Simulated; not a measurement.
# MgCl (SMILES [Mg][Cl]): levels of theory compared

We compute a comparison of 6 runs (UHF/STO-3G, U-r2SCAN0/STO-3G, UB2PLYP/STO-3G, UPBE0/STO-3G, UCCSDT(Q)/STO-3G, UCCSD/STO-3G) of MgCl. 

The calculation is run with an electronic-structure code.

38 further runs of the same task are left out: 2 that didn't finish, 36 set aside as unsound or not needed.

## 1. The system as given

The species is MgCl (2 atoms), meant as a doublet with charge 0. SMILES: `[Mg][Cl]`. The Cl2–Mg1 distance was set to 4.420 Å, away from the relaxed value.

## 2. The energy at UHF/STO-3G (run 1)

Input file molecule.yaml:

```yaml
crystal:
  periodic: [false, false, false]
  atoms:
    - {symbol: Mg, position_ang: [2.836490, -1.035797, 1.421795]}
    - {symbol: Cl, position_ang: [-0.925900, 0.305200, -0.471200]}
basis:
  gaussian:
    orbitals: STO-3G
magnetization:
  spin_polarized: true
  initial_magnetization: 1
hamiltonian:
  xc: hf
accuracy: high
```

On the command line:

```bash
$ dft run molecule.yaml --threads 1 --pin off --max-ram 2610MiB --events-out events.jsonl --progress --plain --runs-dir runs
```

Standard output:

```text
Warning: RAYON_NUM_THREADS=1 ignored (pool sized by the plan → 1); use --threads N
Functional definition: HF
  name "HF"
  exchange = exact_x
  correlation = 0
265 factors; integrals over basis functions are off by at most 2.3e-9 eV
mean field evaluation 1: about -17729.9396 eV, gradient 5.6e0 eV
mean field evaluation 2: about -17729.9412 eV, gradient 5.6e0 eV
mean field evaluation 4: about -17730.0744 eV, gradient 3.1e-1 eV
mean field evaluation 8: about -17730.0816 eV, gradient 1.4e-5 eV
mean field evaluation 16: about -17729.8403 eV, gradient 8.7e-1 eV
mean field evaluation 32: about -17729.5664 eV, gradient 3.6e-5 eV
mean field -17730.08160019 eV, -651.5684809261 hartree, gradient 1.7e-8 eV, S^2 0.750175; 3 other end points of the search recorded, 0 dependent functions left out
reference -17730.08160019 eV, -651.5684809261 hartree; 15, 14 occupied and 3, 4 virtual orbitals, 265 factors
Total energy: -17730.08160019 eV, -651.5684809261 hartree
```

Wall time 0.12 s (1 thread of Arm Neoverse V2, shared host).

## 3. The energy at U-r2SCAN0/STO-3G (run 2)

Input file in.yaml:

```yaml
crystal:
  periodic: [false, false, false]
  atoms:
    - {symbol: Mg, position_ang: [2.836490, -1.035797, 1.421795]}
    - {symbol: Cl, position_ang: [-0.925900, 0.305200, -0.471200]}
basis:
  gaussian:
    orbitals: STO-3G
magnetization:
  spin_polarized: true
  initial_magnetization: 1
hamiltonian:
  xc: {name: r2SCAN0}
accuracy: high
```

On the command line:

```bash
$ dft run in.yaml --threads 1 --pin off --max-ram 2610MiB --events-out events.jsonl --progress --plain --runs-dir runs
```

Standard output:

```text
Warning: RAYON_NUM_THREADS=1 ignored (pool sized by the plan → 1); use --threads N
Functional definition: r2SCAN0
  name "r2SCAN0"
  parameter a = 0.25
  parameter k0 = 0.174
  parameter k1 = 0.065
  parameter a1 = 4.9479
  exchange = (1 - a)*r2scan_x(k0 = k0, k1 = k1, a1 = a1) + a*exact_x
  correlation = r2scan_c
265 factors; integrals over basis functions are off by at most 2.3e-9 eV
mean field evaluation 1: about -17757.1254 eV, gradient 7.8e0 eV
mean field evaluation 2: about -17756.3445 eV, gradient 8.9e0 eV
mean field evaluation 4: about -17756.6053 eV, gradient 5.8e0 eV
mean field evaluation 8: about -17757.3164 eV, gradient 3.0e0 eV
mean field evaluation 16: about -17758.4040 eV, gradient 1.1e-5 eV
mean field -17758.40395943 eV, -652.6093084306 hartree, gradient 1.1e-8 eV, S^2 0.750560; 1 other end points of the search recorded, 0 dependent functions left out
reference -17758.40395995 eV, -652.6093084497 hartree; 15, 14 occupied and 3, 4 virtual orbitals, 265 factors
Total energy: -17758.40395995 eV, -652.6093084497 hartree
```

Run time: 8.1 s. Hardware: 1 thread of Arm Neoverse V2, shared host; peak memory 0.2 GiB.

## 4. The energy at UB2PLYP/STO-3G (run 3)

Input file input.yaml:

```yaml
crystal:
  periodic: [false, false, false]
  atoms:
    - {symbol: Mg, position_ang: [2.836490, -1.035797, 1.421795]}
    - {symbol: Cl, position_ang: [-0.925900, 0.305200, -0.471200]}
basis:
  gaussian:
    orbitals: STO-3G
correlation:
  frozen_orbitals: {Cl: 5, Mg: 1}
hamiltonian:
  xc: {name: B2PLYP}
accuracy: high
magnetization:
  spin_polarized: true
  initial_magnetization: 1
```

On the command line:

```bash
$ dft run input.yaml --threads 1 --pin off --max-ram 2610MiB --events-out events.jsonl --progress --plain --runs-dir runs
```

Standard output, shortened:

```text
Warning: RAYON_NUM_THREADS=1 ignored (pool sized by the plan → 1); use --threads N
Functional definition: B2PLYP
  name "B2PLYP"
[...]
265 factors; integrals over basis functions are off by at most 2.3e-9 eV
[...]
mean field -17751.09997224 eV, -652.3408918522 hartree, gradient 1.6e-8 eV, S^2 0.750928; 6 other end points of the search recorded, 0 dependent functions left out
6 core orbitals not correlated: weight in the atoms' cores, before any rotation towards them, 1.000 or more for the frozen orbitals, at most 0.000 for the correlated occupied ones
reference -17751.09999080 eV, -652.3408925341 hartree; 9, 8 occupied and 3, 4 virtual orbitals, 265 factors
second order -0.98520759 eV of doubles, -0.00000000 eV of singles
Total energy: -17751.36599685 eV, -652.3506680762 hartree
```

Wall time 4.8 s (1 thread of Arm Neoverse V2, shared host); peak memory 0.12 GiB.

Runs 4 to 5 aren't shown in full; the table further down has their settings and results.

## 5. The energy at UCCSD/STO-3G (run 6)

Changes to molecule.yaml since step 2:

```diff
@@ -11,4 +11,7 @@
   initial_magnetization: 1
-hamiltonian:
-  xc: hf
+correlation:
+  method: ccsd
+  frozen_orbitals: {Cl: 5, Mg: 1}
 accuracy: high
+scf:
+  omitted_lower_state_checks: [cluster_reference, increment]
```

On the command line:

```bash
$ dft run molecule.yaml --threads 1 --pin off --max-ram 2610MiB --events-out events.jsonl --progress --plain --runs-dir runs
```

Standard output, shortened:

```text
Warning: RAYON_NUM_THREADS=1 ignored (pool sized by the plan → 1); use --threads N
Functional definition: HF
  name "HF"
[...]
265 factors; integrals over basis functions are off by at most 2.3e-9 eV
[...]
mean field -17730.08160019 eV, -651.5684809261 hartree, gradient 1.7e-8 eV, S^2 0.750175; 8 other end points of the search recorded, 0 dependent functions left out
6 core orbitals not correlated: weight in the atoms' cores, before any rotation towards them, 1.000 or more for the frozen orbitals, at most 0.000 for the correlated occupied ones
reference -17730.08160019 eV, -651.5684809261 hartree; 9, 8 occupied and 3, 4 virtual orbitals, 265 factors
second order -0.46095147 eV of doubles, -0.00000000 eV of singles
cycle   1  -0.46291135 eV  change   -2.0e-3 eV  update   2.6e-2
[...]
cycle  21  -0.43864559 eV  change   7.0e-10 eV  update   1.3e-9
Total energy: -17730.52024579 eV, -651.5846008544 hartree
Checks for a lower state left out: cluster_reference, increment
```

It took 0.34 s on 1 thread of Arm Neoverse V2, shared host.

## 6. Overview of the runs

| run | level | frozen core orbitals | energy (Eh) | ⟨S²⟩ | wall time |
| --- | --- | --- | --- | --- | --- |
| 1 | UHF/STO-3G | – | -651.568481 | 0.750 | 0.12 s |
| 2 | U-r2SCAN0/STO-3G | – | -652.609308 | 0.751 | 8.1 s |
| 3 | UB2PLYP/STO-3G | 6 | -652.350668 | 0.751 | 4.8 s |
| 4 | UPBE0/STO-3G | – | -652.397899 | 0.750 | 2 s |
| 5 | UCCSDT(Q)/STO-3G | 6 | -651.585245 | 0.750 | 2.8 s |
| 6 | UCCSD/STO-3G | 6 | -651.584601 | 0.750 | 0.34 s |

## 7. Results

| quantity | value |
| --- | --- |
| run 6: total energy | -651.58460 Eh |
| run 6: correlation energy (6 core orbitals frozen) | -16.1 mEh |
| run 6: ⟨S²⟩ of the reference determinant | 0.750 |
| run 6: T1 diagnostic | 0.050 |

**Reading.** Below the UHF energy at the same shape and in the same basis (STO-3G): UCCSDT(Q) -16.8 mEh; UCCSD -16.1 mEh. Totals of different functionals can't be ranked against each other. In runs 1, 2, 3, 4, 5, 6 the basis is minimal, so the values are rough. All runs together took 18 s, the longest 8.1 s.
